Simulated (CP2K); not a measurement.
**BOF (fluoro(oxo)borane) at BLYP-D3(BJ)/DZVP-MOLOPT-SR-GTH (core potential)**

What is the vertical singlet–triplet gap of BOF (fluoro(oxo)borane) at BLYP-D3(BJ)/DZVP-MOLOPT-SR-GTH (core potential)? 

The results are computed with CP2K 2026.2.

6 further runs of the same task are left out: 3 that didn't finish, 3 set aside as unsound or not needed.

### 1 The structure to begin with

The species is BOF (3 atoms), meant as a singlet with charge 0. SMILES: `O=BF`. The shape is that of a PBE0-D4/def2-TZVP optimisation.

Bond lengths: O1–B2 1.206 Å, B2–F3 1.282 Å. Angles: O1–B2–F3 180.0°.

### 2 The energy at BLYP-D3(BJ)/DZVP-MOLOPT-SR-GTH (core potential)

mol.inp

```
&GLOBAL
 PROJECT_NAME mol
 RUN_TYPE ENERGY
 PRINT_LEVEL MEDIUM
&END GLOBAL

&FORCE_EVAL
 METHOD Quickstep
 &DFT
  BASIS_SET_FILE_NAME BASIS_MOLOPT
  POTENTIAL_FILE_NAME GTH_POTENTIALS
  CHARGE 0
  MULTIPLICITY 1
  &QS
   METHOD GPW
   EPS_DEFAULT 1.0E-10
  &END QS
  &MGRID
   CUTOFF 400
   REL_CUTOFF 50
   NGRIDS 4
  &END MGRID
  &POISSON
   PERIODIC NONE
   POISSON_SOLVER MULTIPOLE
  &END POISSON
  &SCF
   SCF_GUESS ATOMIC
   EPS_SCF 1.0E-06
   MAX_SCF 30
   &OT ON
    MINIMIZER DIIS
    PRECONDITIONER FULL_ALL
   &END OT
   &OUTER_SCF
    EPS_SCF 1.0E-06
    MAX_SCF 5
   &END OUTER_SCF
  &END SCF
  &XC
   &XC_FUNCTIONAL BLYP
   &END XC_FUNCTIONAL
   &VDW_POTENTIAL
    POTENTIAL_TYPE PAIR_POTENTIAL
    &PAIR_POTENTIAL
     TYPE DFTD3(BJ)
     PARAMETER_FILE_NAME dftd3.dat
     REFERENCE_FUNCTIONAL BLYP
     R_CUTOFF 15
    &END PAIR_POTENTIAL
   &END VDW_POTENTIAL
  &END XC
  &PRINT
   &MOMENTS
    PERIODIC F
    REFERENCE COM
    MAX_MOMENT 1
   &END MOMENTS
   &MO_CUBES
    NLUMO 3
    NHOMO -1
    WRITE_CUBE F
   &END MO_CUBES
   &HIRSHFELD OFF
   &END HIRSHFELD
  &END PRINT
 &END DFT
 &SUBSYS
  &CELL
   ABC [angstrom] 9 8.1 8
   PERIODIC NONE
  &END CELL
  &COORD
   UNIT bohr
   O      1.8577898    -1.0678842     0.9068796
   B      0.0383614    -0.0219208     0.0187083
   F     -1.8961512     1.0899940    -0.9255879
  &END COORD
  &TOPOLOGY
   &CENTER_COORDINATES
   &END CENTER_COORDINATES
  &END TOPOLOGY
  &KIND O
   BASIS_SET DZVP-MOLOPT-SR-GTH-q6
   POTENTIAL GTH-BLYP-q6
  &END KIND
  &KIND B
   BASIS_SET DZVP-MOLOPT-SR-GTH-q3
   POTENTIAL GTH-BLYP-q3
  &END KIND
  &KIND F
   BASIS_SET DZVP-MOLOPT-SR-GTH-q7
   POTENTIAL GTH-BLYP-q7
  &END KIND
 &END SUBSYS
&END FORCE_EVAL
```

On the command line:

```sh
$ OMP_NUM_THREADS=1 cp2k.psmp mol.inp > mol.out
```

Standard output:

```text
CP2K| version string:                                       CP2K version 2026.2
[...]
 GLOBAL| Method name                                                        CP2K
[...]
 GLOBAL| Run type                                                         ENERGY
[...]
 DFT| Spin restricted Kohn-Sham (RKS) calculation                            RKS
 DFT| Multiplicity                                                             1
[...]
 DFT| Charge                                                                   0
[...]
 FUNCTIONAL| BECKE88:
 FUNCTIONAL| LYP:
[...]
 QS| Method:                                                                 GPW
[...]
 QS| Density cutoff [a.u.]:                                                200.0
[...]
 QS| Relative density cutoff [a.u.]:                                        25.0
[...]
                             - Atoms:                                          3
[...]
                             - Spherical basis functions:                     39
[...]
 Number of electrons:                                                         16
[...]
     1 OT DIIS     0.15E+00    0.5     0.30784917       -41.8390514699 -4.18E+01
[...]
    22 OT DIIS     0.15E+00    0.6     0.00000064       -43.1384676405 -2.38E-11
  *** SCF run converged in    22 steps ***
[...]
  Overlap energy of the core charge distribution:               0.00002783078348
  Self energy of the core charge distribution:               -112.34660035500333
  Core Hamiltonian energy:                                     32.03385379623887
  Hartree energy:                                              46.36603892204049
  Exchange-correlation energy:                                 -9.18990379634954
  Dispersion energy:                                           -0.00188403825405
  Total energy:                                               -43.13846764054409
[...]
                     Mulliken Population Analysis
 #  Atom  Element  Kind  Atomic population                           Net charge
       1     O        1          6.119533                             -0.119533
       2     B        2          2.741937                              0.258063
       3     F        3          7.138530                             -0.138530
 # Total charge                             16.000000                  0.000000
[...]
  Dipole moment [Debye]
    X= -0.1598394E+01 Y=  0.9295021E+00 Z= -0.7885503E+00  Total=      2.0101364
[...]
 HOMO - LUMO gap [eV] :    7.874957
 ENERGY| Total FORCE_EVAL ( QS ) energy [hartree]            -43.138467640544086
[...]
```

It took 14 s on 1 thread of Arm Neoverse V1, shared host; peak memory 0.57 GiB.

### 3 The triplet

gas.inp

```
&GLOBAL
    PROJECT_NAME gas
    RUN_TYPE ENERGY
    PRINT_LEVEL MEDIUM
&END GLOBAL

&FORCE_EVAL
    METHOD QS
    &DFT
        BASIS_SET_FILE_NAME BASIS_MOLOPT
        POTENTIAL_FILE_NAME GTH_POTENTIALS
        CHARGE 0
        MULTIPLICITY 3
        SPIN_POLARIZED T
        &QS
            METHOD GPW
            EPS_DEFAULT 1.0E-10
        &END QS
        &MGRID
            CUTOFF 400
            REL_CUTOFF 50
            NGRIDS 4
        &END MGRID
        &POISSON
            PERIODIC NONE
            POISSON_SOLVER MULTIPOLE
        &END POISSON
        &SCF
            SCF_GUESS ATOMIC
            EPS_SCF 1.0E-06
            MAX_SCF 40
            &OT ON
                MINIMIZER CG
                PRECONDITIONER FULL_SINGLE_INVERSE
                LINESEARCH 3PNT
            &END OT
            &OUTER_SCF
                EPS_SCF 1.0E-06
                MAX_SCF 10
            &END OUTER_SCF
        &END SCF
        &XC
            &XC_FUNCTIONAL BLYP
            &END XC_FUNCTIONAL
            &VDW_POTENTIAL
                POTENTIAL_TYPE PAIR_POTENTIAL
                &PAIR_POTENTIAL
                    TYPE DFTD3(BJ)
                    PARAMETER_FILE_NAME dftd3.dat
                    REFERENCE_FUNCTIONAL BLYP
                    R_CUTOFF 15
                &END PAIR_POTENTIAL
            &END VDW_POTENTIAL
        &END XC
        &PRINT
            &MOMENTS
                PERIODIC F
                REFERENCE COM
                MAX_MOMENT 1
            &END MOMENTS
            &MO_CUBES
                NLUMO 1
                NHOMO -1
                WRITE_CUBE F
            &END MO_CUBES
            &HIRSHFELD OFF
            &END HIRSHFELD
        &END PRINT
    &END DFT
    &SUBSYS
        &CELL
            ABC [angstrom] 9 8.1 8
            PERIODIC NONE
        &END CELL
        &COORD
            O      0.983100    -0.565100     0.479900
            B      0.020300    -0.011600     0.009900
            F     -1.003400     0.576800    -0.489800
        &END COORD
        &TOPOLOGY
            &CENTER_COORDINATES
            &END CENTER_COORDINATES
        &END TOPOLOGY
        &KIND O
            BASIS_SET DZVP-MOLOPT-SR-GTH-q6
            POTENTIAL GTH-BLYP-q6
        &END KIND
        &KIND B
            BASIS_SET DZVP-MOLOPT-SR-GTH-q3
            POTENTIAL GTH-BLYP-q3
        &END KIND
        &KIND F
            BASIS_SET DZVP-MOLOPT-SR-GTH-q7
            POTENTIAL GTH-BLYP-q7
        &END KIND
    &END SUBSYS
&END FORCE_EVAL
```

On the command line:

```sh
$ OMP_NUM_THREADS=1 cp2k.psmp gas.inp > gas.out
```

Standard output:

```text
CP2K| version string:                                       CP2K version 2026.2
[...]
 GLOBAL| Method name                                                        CP2K
[...]
 GLOBAL| Run type                                                         ENERGY
[...]
 DFT| Spin unrestricted (spin-polarized) Kohn-Sham calculation               UKS
 DFT| Multiplicity                                                             3
[...]
 DFT| Charge                                                                   0
[...]
 FUNCTIONAL| BECKE88:
 FUNCTIONAL| LYP:
[...]
 QS| Method:                                                                 GPW
[...]
 QS| Density cutoff [a.u.]:                                                200.0
[...]
 QS| Relative density cutoff [a.u.]:                                        25.0
[...]
                             - Atoms:                                          3
[...]
                             - Spherical basis functions:                     39
[...]
 Number of electrons:                                                          9
[...]
     1 OT CG       0.64E-01    1.0     0.14084626       -41.6679327148 -4.17E+01
[...]
    28 OT CG       0.13E+00    1.1     0.00000064       -42.8477148105 -5.15E-11
  *** SCF run converged in    28 steps ***
[...]
  Overlap energy of the core charge distribution:               0.00002783079854
  Self energy of the core charge distribution:               -112.34660035500333
  Core Hamiltonian energy:                                     32.17876223548160
  Hartree energy:                                              46.45133755289554
  Exchange-correlation energy:                                 -9.12935803637823
  Dispersion energy:                                           -0.00188403825590
  Total energy:                                               -42.84771481046180
[...]
                     Mulliken Population Analysis
 #  Atom  Element  Kind  Atomic population (alpha,beta) Net charge  Spin moment
       1     O        1         3.117870     2.461110     0.421021     0.656760
       2     B        2         2.515587     1.099115    -0.614702     1.416472
       3     F        3         3.366543     3.439775     0.193682    -0.073232
 # Total charge and spin        9.000000     7.000000    -0.000000     2.000000
[...]
  Dipole moment [Debye]
    X=  0.3578807E+00 Y= -0.1992732E+00 Z=  0.1843486E+00  Total=      0.4491913
[...]
 HOMO - LUMO gap [eV] :    0.922501
 ENERGY| Total FORCE_EVAL ( QS ) energy [hartree]            -42.847714810461795
[...]
```

It took 5.2 min on 1 thread of Arm Neoverse V1, shared host; peak memory 0.71 GiB.

### 4 Summary of results

Level: BLYP-D3(BJ)/DZVP-MOLOPT-SR-GTH (core potential).

| quantity | value |
| --- | --- |
| singlet: total energy | -43.13847 Eh |
| singlet: dipole moment | 2.01 D |
| singlet: HOMO energy | -8.46 eV |
| singlet: LUMO energy | -0.59 eV |
| singlet: HOMO–LUMO gap | 7.87 eV |
| singlet: dispersion energy | -4.95 kJ/mol |
| triplet: total energy | -42.84771 Eh |
| triplet: dipole moment | 0.45 D |
| triplet: HOMO energy (highest over α and β) | -1.56 eV |
| triplet: dispersion energy | -4.95 kJ/mol |
| triplet: ⟨S²⟩ | 2.002 |
| vertical energy of the triplet above the singlet | 7.912 eV |

In words: At this shape the triplet lies 7.91 eV (763 kJ/mol) above the singlet.
